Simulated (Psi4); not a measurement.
# UHF/STO-3G run of CH5BN (SMILES B[N]C)

What is the vertical doublet–quartet gap of CH5BN at UHF/STO-3G? 

The results are computed with Psi4 1.11.

**1. Starting point**

CH5BN: 8 atoms, total charge 0, spin state doublet. SMILES: `B[N]C`. Geometry: relaxed at PBE0-D4/def2-TZVP.

Bond lengths: B1–N2 1.332 Å, N2–C3 1.390 Å, B1–H4 1.210 Å, B1–H5 1.203 Å, C3–H6 1.096 Å, C3–H7 1.096 Å, C3–H8 1.102 Å. Angles: B1–N2–C3 164.6°, N2–B1–H4 118.7°, N2–B1–H5 121.1°, N2–C3–H6 112.2°, N2–C3–H7 112.2°, N2–C3–H8 109.0°, H4–B1–H5 120.3°, H6–C3–H7 109.2°, H6–C3–H8 107.0°, H7–C3–H8 107.0°.

**2. Energy and forces at UHF/STO-3G**

File ch5bn.xyz:

```xyz
8
CH5BN
B     -0.373900     1.096100    -0.965000
N      0.058500     0.275600    -0.008700
C      0.339600    -0.835900     0.776800
H     -1.007800     0.632300    -1.885400
H     -0.143000     2.276400    -0.921600
H     -0.096400    -0.755000     1.778600
H      1.416200    -1.018200     0.865300
H     -0.101000    -1.728600     0.304400
```

File ch5bn.py:

```python
import psi4

psi4.set_memory('2200 MB')
psi4.set_num_threads(1)
psi4.core.set_output_file('output.dat', False)

with open('ch5bn.xyz') as f:
    atoms = ''.join(f.readlines()[2:])
m = psi4.geometry('0 2\n' + atoms + 'symmetry c1\nno_reorient\nno_com')

psi4.set_options({
    'reference': 'uhf',
    'puream': True,
    'e_convergence': 1e-09,
    'd_convergence': 1e-08,
    'scf_type': 'pk',
    'maxiter': 100,
})

energy_value = psi4.gradient("scf/STO-3G", molecule=m)
print('gradient / Eh bohr^-1')
print(energy_value.np.round(6))
for k, v in sorted(psi4.core.scalar_variables().items()):
    print(f'{k:45s} {v:18.10f}')
```

The run is started by

```sh
python ch5bn.py
```

output.dat:

```text
[...]
  Running in c1 symmetry.
[...]
  Nuclear repulsion =   63.858645311702894
[...]
  Multiplicity = 2
[...]
  Nalpha       = 12
  Nbeta        = 11
[...]
    Number of basis functions: 20
[...]
   @UHF iter   1:  -118.34286841891672   -2.51474e+00   1.02922e-02 DIIS/ADIIS
[...]
   @UHF iter  16:  -118.39948448877107   -1.84741e-13   5.75032e-09 DIIS
[...]
   @S^2 Observed:                7.826082844E-01
[...]
    Orbital Energies [Eh]
    ---------------------
    Alpha Occupied:
       1A    -15.359687     2A    -11.119582     3A     -7.375270
       4A     -1.176636     5A     -0.898498     6A     -0.655990
       7A     -0.625237     8A     -0.600676     9A     -0.521003
      10A     -0.489089    11A     -0.379239    12A     -0.344787
    Alpha Virtual:
      13A      0.351265    14A      0.582395    15A      0.653488
      16A      0.689802    17A      0.696989    18A      0.723512
      19A      0.845811    20A      1.038506
    Beta Occupied:
[...]
  @UHF Final Energy:  -118.39948448877107
   => Energetics <=
    Nuclear Repulsion Energy =             63.8586453117028938
    One-Electron Energy =                -286.1548349995304079
    Two-Electron Energy =                 103.8967051990564414
    Total Energy =                       -118.3994844887710656
  UHF NO Occupations:
  HONO-2 :   10  A 1.9972731
  HONO-1 :   11  A 1.9899573
  HONO-0 :   12  A 1.0000000
  LUNO+0 :   13  A 0.0100427
  LUNO+1 :   14  A 0.0027269
[...]
 Multipole Moments:
 ------------------------------------------------------------------------------------
     Multipole            Electronic (a.u.)      Nuclear  (a.u.)        Total (a.u.)
 ------------------------------------------------------------------------------------
 L = 1.  Multiply by 2.5417464519 to convert [e a0] to [Debye]
 Dipole X            :         -1.0188049            1.2200072            0.2012023
 Dipole Y            :         -4.0255139            3.4037747           -0.6217392
 Dipole Z            :          0.6711814           -0.1583590            0.5128223
 Magnitude           :                                                    0.8306797
[...]
  -Total Gradient:
     Atom            X                  Y                   Z
    ------   -----------------  -----------------  -----------------
       1        0.015830317936    -0.019883585103     0.032068617050
       2        0.005243145878    -0.043140734441     0.021102331445
       3       -0.007270518787     0.054529530705    -0.027856753562
       4       -0.014754207907    -0.011122793363    -0.021331189833
       5        0.004195765454     0.026503388196    -0.000679579114
       6       -0.002395417102    -0.000920916549     0.000449698293
       7        0.001150121057    -0.001549036252    -0.001718286071
       8       -0.001999206529    -0.004415853192    -0.002034838208
[...]
```

Standard output:

```text
gradient / Eh bohr^-1
[[ 0.01583  -0.019884  0.032069]
 [ 0.005243 -0.043141  0.021102]
 [-0.007271  0.05453  -0.027857]
 [-0.014754 -0.011123 -0.021331]
 [ 0.004196  0.026503 -0.00068 ]
 [-0.002395 -0.000921  0.00045 ]
 [ 0.00115  -0.001549 -0.001718]
 [-0.001999 -0.004416 -0.002035]]
CURRENT ENERGY                                   -118.3994844888
CURRENT REFERENCE ENERGY                         -118.3994844888
DD SOLVATION ENERGY                                 0.0000000000
HF KINETIC ENERGY                                 117.6878952945
HF POTENTIAL ENERGY                              -236.0873797833
HF TOTAL ENERGY                                  -118.3994844888
HF VIRIAL RATIO                                     2.0060464094
NUCLEAR REPULSION ENERGY                           63.8586453117
ONE-ELECTRON ENERGY                              -286.1548349995
PCM POLARIZATION ENERGY                             0.0000000000
PE ENERGY                                           0.0000000000
SCF ITERATION ENERGY                             -118.3994844888
SCF ITERATIONS                                     16.0000000000
SCF TOTAL ENERGY                                 -118.3994844888
TWO-ELECTRON ENERGY                               103.8967051991
```

Wall time 2 s (1 thread of Intel Xeon Platinum 8375C at 2.90GHz (Ice Lake), shared host); peak memory 0.18 GiB.

**3. The quartet: a single-point energy at UHF/STO-3G**

File job.dat:

```
memory 2200 MB

molecule mol {
  0 4
  B     -0.373900     1.096100    -0.965000
  N      0.058500     0.275600    -0.008700
  C      0.339600    -0.835900     0.776800
  H     -1.007800     0.632300    -1.885400
  H     -0.143000     2.276400    -0.921600
  H     -0.096400    -0.755000     1.778600
  H      1.416200    -1.018200     0.865300
  H     -0.101000    -1.728600     0.304400
  symmetry c1
}

set globals {
  basis STO-3G
  reference uhf
  puream true
  e_convergence 1e-09
  d_convergence 1e-08
  scf_type pk
  maxiter 100
}

energy_value, wavefunction = energy("scf", return_wfn=True)
oeprop(wavefunction, "LOWDIN_CHARGES", "DIPOLE", "MULLIKEN_CHARGES", title="SCF")
```

The run is started by

```sh
psi4 -i job.dat -o job.out -n 1
```

job.out:

```text
[...]
  Running in c1 symmetry.
[...]
  Nuclear repulsion =   63.858645311702894
[...]
  Multiplicity = 4
[...]
  Nalpha       = 13
  Nbeta        = 10
[...]
    Number of basis functions: 20
[...]
   @UHF iter   1:  -118.08727916076701   -2.25915e+00   1.39471e-02 DIIS/ADIIS
[...]
   @UHF iter  14:  -118.18289353819236   -3.97904e-13   4.19888e-09 DIIS
[...]
   @S^2 Observed:                3.775420147E+00
[...]
    Orbital Energies [Eh]
    ---------------------
    Alpha Occupied:
       1A    -15.535318     2A    -11.174857     3A     -7.219518
       4A     -1.309120     5A     -0.964676     6A     -0.728199
       7A     -0.715071     8A     -0.700841     9A     -0.540332
      10A     -0.534718    11A     -0.479326    12A     -0.329717
      13A     -0.089978
    Alpha Virtual:
      14A      0.507850    15A      0.603932    16A      0.622543
      17A      0.647881    18A      0.773332    19A      0.903862
      20A      0.993785
[...]
  @UHF Final Energy:  -118.18289353819236
   => Energetics <=
    Nuclear Repulsion Energy =             63.8586453117028938
    One-Electron Energy =                -285.2346242936993121
    Two-Electron Energy =                 103.1930854438040512
    Total Energy =                       -118.1828935381923600
  UHF NO Occupations:
  HONO-2 :   11  A 1.0000000
  HONO-1 :   12  A 1.0000000
  HONO-0 :   13  A 1.0000000
  LUNO+0 :   14  A 0.0077885
  LUNO+1 :   15  A 0.0017996
[...]
 Multipole Moments:
 ------------------------------------------------------------------------------------
     Multipole            Electronic (a.u.)      Nuclear  (a.u.)        Total (a.u.)
 ------------------------------------------------------------------------------------
 L = 1.  Multiply by 2.5417464519 to convert [e a0] to [Debye]
 Dipole X            :          0.2853100            0.3450458            0.6303558
 Dipole Y            :          0.5322005           -2.0721516           -1.5399510
 Dipole Z            :          0.3251163            1.1664878            1.4916042
 Magnitude           :                                                    2.2346545
[...]
  Mulliken Charges: (a.u.)
   Center  Symbol    Alpha    Beta     Spin     Total
       1     B     3.04795  2.04054  1.00740 -0.08849
       2     N     4.49182  2.48592  2.00590  0.02225
       3     C     2.91577  3.19516 -0.27939 -0.11092
       4     H     0.56750  0.52881  0.03870 -0.09631
       5     H     0.54682  0.54936 -0.00254 -0.09618
       6     H     0.47676  0.40068  0.07608  0.12255
       7     H     0.47681  0.40063  0.07618  0.12257
       8     H     0.47657  0.39890  0.07767  0.12453
   Total alpha = 13.00000, Total beta = 10.00000, Total charge = -0.00000
[...]
```

Run time: 2 s. Hardware: 1 thread of Intel Xeon Platinum 8375C at 2.90GHz (Ice Lake), shared host; peak memory 0.18 GiB.

**4. Summary of results**

At UHF/STO-3G:

| quantity | value |
| --- | --- |
| doublet: total energy | -118.39948 Eh |
| doublet: dipole moment | 2.11 D |
| doublet: HOMO energy (highest over α and β) | -8.69 eV |
| doublet: LUMO energy (lowest over α and β) | 7.06 eV |
| doublet: ⟨S²⟩ | 0.783 |
| doublet: largest force on an atom | 3.171 eV/Å |
| quartet: total energy | -118.18289 Eh |
| quartet: dipole moment | 5.68 D |
| quartet: HOMO energy (highest over α and β) | -2.45 eV |
| quartet: LUMO energy (lowest over α and β) | 4.07 eV |
| quartet: ⟨S²⟩ | 3.775 |
| vertical energy of the quartet above the doublet | 5.894 eV |

**Reading.** At this shape the quartet lies 5.89 eV (569 kJ/mol) above the doublet. The largest force (doublet) is 3.17 eV/Å: too large for a shape near rest; a basis without polarisation functions on a geometry from another level can give that. In a minimal basis such a difference can be off by several eV, whatever the method. With no_com the log's rotational constants are taken about the origin, not the centre of mass, so they aren't the molecule's. Mulliken charges (quartet) run from -0.11 on C3 to +0.12 on H8; they depend strongly on the basis.
